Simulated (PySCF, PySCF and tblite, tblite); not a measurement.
# C4H9NO: a path driven as ring inversion, and NMR exchange, part 3 of 3

PySCF and tblite. Atoms count from 0. The steps go on from the part before.

## 21. Single-point energy, saddle of leg 3: PBE0/pcSseg-1

The job: settings as JSON, then the geometry in Å.

```
{"job": {"kind": "sp", "xc": "PBE0", "basis": "pcSseg-1", "pop": false}, "charge": 0, "multiplicity": 1}
C      1.121577    -0.824895     0.174695
C      1.059701     0.607350     0.709878
O      0.399720     1.480391    -0.179365
C     -0.860288     1.006526    -0.638235
C     -1.251175    -0.331771    -0.004339
N     -0.213970    -1.335040    -0.156870
H      1.775316    -0.841484    -0.703810
H      1.562911    -1.474513     0.940173
H      0.577056     0.619064     1.697418
H      2.067889     1.013256     0.815632
H     -0.794721     0.890769    -1.729808
H     -1.613022     1.773198    -0.417109
H     -1.441960    -0.195916     1.064316
H     -2.168898    -0.699965    -0.465035
H     -0.220135    -1.686968    -1.107541
```

Log:

```text
coarse grid: 12072 points
cycle   1  E = -287.3075161623  dE =  7.694e-01  |g| = 5.659e-01  |ddm| = 3.306e+00
cycle   2  E = -287.2572203794  dE =  5.030e-02  |g| = 7.875e-01  |ddm| = 1.120e+00
cycle   3  E = -287.3691208209  dE = -1.119e-01  |g| = 7.752e-02  |ddm| = 6.949e-01
cycle   4  E = -287.3701173772  dE = -9.966e-04  |g| = 2.616e-02  |ddm| = 6.820e-02
cycle   5  E = -287.3702571481  dE = -1.398e-04  |g| = 9.189e-03  |ddm| = 2.808e-02
cycle   6  E = -287.3702743096  dE = -1.716e-05  |g| = 1.748e-03  |ddm| = 8.513e-03
cycle   7  E = -287.3702748864  dE = -5.769e-07  |g| = 4.589e-04  |ddm| = 1.445e-03
final grid: 115384 points
cycle   8  E = -287.4168474795  dE = -3.304e-05  |g| = 1.184e-02  |ddm| = 2.820e-02
cycle   9  E = -287.4168214429  dE =  2.604e-05  |g| = 1.687e-02  |ddm| = 1.849e-02
cycle  10  E = -287.4168756180  dE = -5.418e-05  |g| = 1.300e-03  |ddm| = 1.100e-02
cycle  11  E = -287.4168759639  dE = -3.459e-07  |g| = 2.631e-04  |ddm| = 1.313e-03
cycle  12  E = -287.4168759774  dE = -1.357e-08  |g| = 3.877e-05  |ddm| = 2.433e-04
cycle  13  E = -287.4168759777  dE = -2.672e-10  |g| = 1.534e-05  |ddm| = 4.512e-05
converged SCF energy = -287.4168759777
```

Run time: 8.4 s. Hardware: 1 thread of Intel Xeon Platinum 8259CL at 2.50GHz, shared host; peak memory 0.57 GiB.

Key values: HOMO -6.23 eV, LUMO 1.22 eV; dipole 0.83 D.

Single-point energy, minimum 3: PBE0/pcSseg-1:

The job: settings as JSON, then the geometry in Å.

```
{"job": {"kind": "sp", "xc": "PBE0", "basis": "pcSseg-1", "pop": false}, "charge": 0, "multiplicity": 1}
C      0.943106    -0.611042     0.688768
C      1.240563     0.712956    -0.016620
O      0.118089     1.577264    -0.002396
C     -1.121033     0.897375     0.082657
C     -1.086346    -0.447753    -0.633076
N     -0.146323    -1.336491     0.045760
H      1.839325    -1.231921     0.711843
H      0.650338    -0.400365     1.723869
H      2.053336     1.248938     0.480909
H      1.541709     0.515642    -1.058218
H     -1.858946     1.559718    -0.376459
H     -1.396670     0.739823     1.134975
H     -2.078308    -0.909101    -0.603592
H     -0.821185    -0.272563    -1.687324
H      0.211335    -2.019077    -0.612285
```

Log:

```text
coarse grid: 12072 points
cycle   1  E = -287.3078252243  dE =  7.802e-01  |g| = 5.678e-01  |ddm| = 3.317e+00
cycle   2  E = -287.2566465452  dE =  5.118e-02  |g| = 7.915e-01  |ddm| = 1.125e+00
cycle   3  E = -287.3699864202  dE = -1.133e-01  |g| = 7.565e-02  |ddm| = 6.983e-01
cycle   4  E = -287.3709178337  dE = -9.314e-04  |g| = 2.684e-02  |ddm| = 6.572e-02
cycle   5  E = -287.3710650762  dE = -1.472e-04  |g| = 9.108e-03  |ddm| = 2.854e-02
cycle   6  E = -287.3710817944  dE = -1.672e-05  |g| = 1.749e-03  |ddm| = 8.287e-03
cycle   7  E = -287.3710823727  dE = -5.783e-07  |g| = 4.543e-04  |ddm| = 1.405e-03
final grid: 115384 points
cycle   8  E = -287.4171932346  dE = -3.107e-05  |g| = 1.182e-02  |ddm| = 2.725e-02
cycle   9  E = -287.4171662227  dE =  2.701e-05  |g| = 1.704e-02  |ddm| = 1.797e-02
cycle  10  E = -287.4172207117  dE = -5.449e-05  |g| = 1.203e-03  |ddm| = 1.077e-02
cycle  11  E = -287.4172210118  dE = -3.001e-07  |g| = 2.586e-04  |ddm| = 1.250e-03
cycle  12  E = -287.4172210250  dE = -1.326e-08  |g| = 3.648e-05  |ddm| = 2.392e-04
cycle  13  E = -287.4172210253  dE = -2.432e-10  |g| = 1.183e-05  |ddm| = 4.037e-05
converged SCF energy = -287.4172210253
```

It took 8.2 s on 1 thread of Intel Xeon Platinum 8259CL at 2.50GHz, shared host; peak memory 0.57 GiB.

This run: HOMO -6.28 eV, LUMO 1.23 eV; dipole 1.48 D.

## 22. Barriers, rates and exchange

The job: settings as JSON, then the geometry in Å.

```
{"job": {"smiles": "C1COCCN1", "charge": 0, "mult": 1, "motion": "ring", "what": "6-membered ring", "atoms": [0, 1, 2, 3, 4, 5], "ring": [0, 1, 2, 3, 4, 5], "study": "path", "level": {"kind": "nmr", "xc": "PBE0", "basis": "pcSseg-1"}, "fields": [90, 270, 300], "first": 2, "seed": 807, "refine": {"xc": "PBE0", "basis": "def2-SVP"}, "kind": "path"}, "charge": 0, "multiplicity": 1}
C      0.995439    -0.806050     0.517550
C      1.190338     0.710157     0.388103
O     -0.027031     1.399897     0.582054
C     -1.015869     0.967090    -0.329170
C     -1.253317    -0.544150    -0.213085
N     -0.023610    -1.299506    -0.395769
H      1.934212    -1.326382     0.320229
H      0.664789    -1.041200     1.533189
H      1.875042     1.087694     1.148973
H      1.595523     0.946528    -0.610708
H     -0.705041     1.214094    -1.358785
H     -1.918051     1.529705    -0.084482
H     -1.631554    -0.773345     0.787209
H     -1.986097    -0.869968    -0.953283
H      0.300813    -1.186574    -1.353937
```

Log:

```text
stationary points (kcal/mol above the start)
  n  kind          group   xTB      DFT    lowest mode
  0  minimum      Cs       0.00     0.00     226.5
  1  saddle       Cs       8.51    10.29    -251.4
  2  intermediate C1       3.86     5.46      31.4
  3  intermediate C1       5.89     6.84     119.9
  4  saddle       C1       6.33     7.09    -103.0
  5  intermediate C1       5.89     6.85     120.2
  6  saddle       C1      10.31    11.64    -227.9
  7  minimum      Cs       0.84    -1.09     225.0

GFN2-xTB energies: T/K, barrier G, reaction G (kcal/mol), k forward, k back (1/s)
 150.00     9.43     0.68      0.114       1.13
 200.00     9.38     0.68        450   2.49e+03
 250.00     9.36     0.68   6.34e+04   2.48e+05
 298.15     9.36     0.67   1.51e+06   4.71e+06
 350.00     9.38     0.67   1.68e+07   4.41e+07
 400.00     9.42     0.67   9.28e+07   2.15e+08
 500.00     9.55     0.67   9.68e+08   1.89e+09

PBE0/pcSseg-1 + D3(BJ) energies: T/K, barrier G, reaction G (kcal/mol), k forward, k back (1/s)
 150.00    10.76    -1.25    0.00127   1.93e-05
 200.00    10.72    -1.25       14.7      0.637
 250.00    10.70    -1.25   3.93e+03        316
 298.15    10.69    -1.25   1.41e+05    1.7e+04
 350.00    10.72    -1.26   2.16e+06   3.55e+05
 400.00    10.75    -1.26   1.51e+07    3.1e+06
 500.00    10.88    -1.26   2.21e+08    6.2e+07
```

Barriers by level (kcal/mol; entropies in cal/(mol K)). Zero-point and thermal terms come from xTB in every row. ΔG‡ leaves symmetry out; the rate counts equivalent paths (a factor of 1 or 2) and all 3 saddles; effective ΔG‡, where given, is the barrier that would give that rate by Eyring's equation alone:

```
                 level    ΔE‡  with zero-point    ΔH‡  ΔS‡  ΔG‡ (298 K)  ΔE of reaction  k at 298 K (1/s)  effective ΔG‡
              GFN2-xTB  10.31             9.61   9.58  0.7         9.36            0.84           1.5e+06           9.02
PBE0/pcSseg-1 + D3(BJ)  11.64            10.94  10.92  0.7        10.69           -1.09           1.4e+05          10.43
```

Sites that the driver pairs across this motion, and where their lines would merge (no couplings; faster rotations or exchange between molecules can average them sooner):

```
nucleus                sites: shielding (ppm)  proton frequency (MHz)  spread (Hz)  coalescence (K)  lines at 298 K
     ¹H          H14: 31.58; H14 (end): 30.88                     300          210        not given               –
     ¹H  H9, H10: 28.39; H9, H10 (end): 27.91                     300          145        not given               –
    ¹³C    C1, C3: 113.4; C1, C3 (end): 115.2                     300          133        not given               –
     ¹H  H7, H12: 28.71; H7, H12 (end): 29.10                     300          117        not given               –
     ¹H  H6, H13: 29.10; H6, H13 (end): 28.74                     300          106        not given               –
    ¹⁷O            O2: 286.2; O2 (end): 288.6                     300           98        not given               –
    ¹⁵N            N5: 215.6; N5 (end): 213.3                     300           72        not given               –
     ¹H  H8, H11: 27.89; H8, H11 (end): 27.95                     300           18        not given               –
```

A dash: the driver gave no coalescence for this row (it judged the minor form too scarce).

Rows that set an atom against itself at the end compare its shielding in the two forms.

Lines of quadrupolar nuclei are broad, so their coalescence could hardly be seen.

## 23. Results

This closing draws on all 3 parts.

| quantity | value |
| --- | --- |
| barrier (PBE0/pcSseg-1 + D3(BJ)) | ΔE‡ 11.6, ΔG‡(298 K) 10.7 kcal/mol |
| barrier (GFN2-xTB) | ΔE‡ 10.3 kcal/mol |
| rate at 298 K | 1.4e+05 s⁻¹ |
| end of the path | -1.1 kcal/mol from the start |
| stages that failed or stayed incomplete | 1 |

What this shows: The barrier is 11.6 kcal/mol at the DFT level (xTB: 10.3); with thermal terms and the count of paths the DFT value gives a rate of 1.4e+05 s⁻¹ at 298 K. An error of 1.4 kcal/mol changes that rate tenfold. It was not proven that each saddle links the two ends. Low legs of the path were not refined. The DFT refinement failed, so xTB geometries stand.
